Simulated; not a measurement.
in.yaml

```yaml
crystal:
  periodic: [false, false, false]
  atoms:
    - {symbol: C, position_ang: [0.000000, 0.000000, 0.255159]}
    - {symbol: P, position_ang: [0.000000, 0.000000, -2.307484]}
    - {symbol: H, position_ang: [0.000000, 0.000000, 2.052326]}
basis:
  gaussian: {orbitals: def2-SVP}
magnetization: {spin_polarized: true, initial_magnetization: 0}
correlation: {method: bccd, electrons: all, diis_vectors: 2}
scf: {lower_state_search: off}
```

```sh
$ dft run in.yaml --threads 1 --pin off --events-out ev --progress --plain --max-ram 2393MiB
```

(1) One thing in this input was set wrong on purpose, beside settings that are merely unusual. What is the gravest fault, and what does the program do?

Answers

(1) Coordinates in the wrong unit (values in bohr typed as Å, so distances are 1.89 times too long). How the run ends: converged.
```
these checks for a lower state are left out or cut short: stability, starts, cluster_reference, orbital_swaps, neighbouring_geometries, increment
355 factors; integrals over basis functions are off by at most 2.0e-3 eV
mean field evaluation 1: about -10297.7906 eV, gradient 1.8e1 eV
mean field evaluation 2: about -10297.8056 eV, gradient 1.8e1 eV
mean field evaluation 4: about -10300.4978 eV, gradient 3.0e0 eV
mean field evaluation 8: about -10300.6966 eV, gradient 3.8e-1 eV
mean field evaluation 16: about -10300.6983 eV, gradient 5.2e-5 eV
mean field -10300.69830414 eV, -378.5436806131 hartree, gradient 7.8e-6 eV, S^2 0.000000; 0 other end points of the search recorded, 0 dependent functions left out
reference -10300.69830414 eV, -378.5436806131 hartree; 11, 11 occupied and 26, 26 virtual orbitals, 355 factors
second order -9.39891689 eV of doubles, -0.00000000 eV of singles
cycle   1  -6.09226013 eV  change     2.0e0 eV  update   4.0e-1
cycle   2  -7.49544243 eV  change    -1.4e0 eV  update   4.8e-1
cycle   3  -4.89014287 eV  change     2.6e0 eV  update   6.1e-1
cycle   4  -6.58846823 eV  change    -1.7e0 eV  update   6.5e-1
cycle   5  -4.33521463 eV  change     2.3e0 eV  update   7.0e-1
...
cycle 160  -9.64713298 eV  change    4.6e-7 eV  update   5.9e-6
cycle 161  -9.64712532 eV  change    7.7e-6 eV  update   5.9e-6
cycle 162  -9.64713245 eV  change   -7.1e-6 eV  update   6.3e-6
cycle 163  -9.64714123 eV  change   -8.8e-6 eV  update   6.0e-6
cycle 164  -9.64713897 eV  change    2.3e-6 eV  update   5.3e-6
cycle 165  -9.64712979 eV  change    9.2e-6 eV  update   5.0e-6
cycle 166  -9.64711943 eV  change    1.0e-5 eV  update   4.1e-6
cycle 167  -9.64711479 eV  change    4.6e-6 eV  update   3.6e-6
cycle 168  -9.64710412 eV  change    1.1e-5 eV  update   3.4e-6
cycle 169  -9.64709941 eV  change    4.7e-6 eV  update   3.3e-6
WARN: these amplitudes may be one of several solutions (largest doubles amplitude 0.36, level shift 4.21 eV)
Total energy: -10310.34540355 eV, -378.8982049773 hartree
Checks for a lower state left out: stability, starts, cluster_reference, orbital_swaps, neighbouring_geometries, increment
```

Cost: the BCCD/def2-SVP run behind this (3 atoms in its input) took 11 s (wall time) on one thread of Arm Neoverse V1. The host was shared, so the time is rough. The program was a development build.
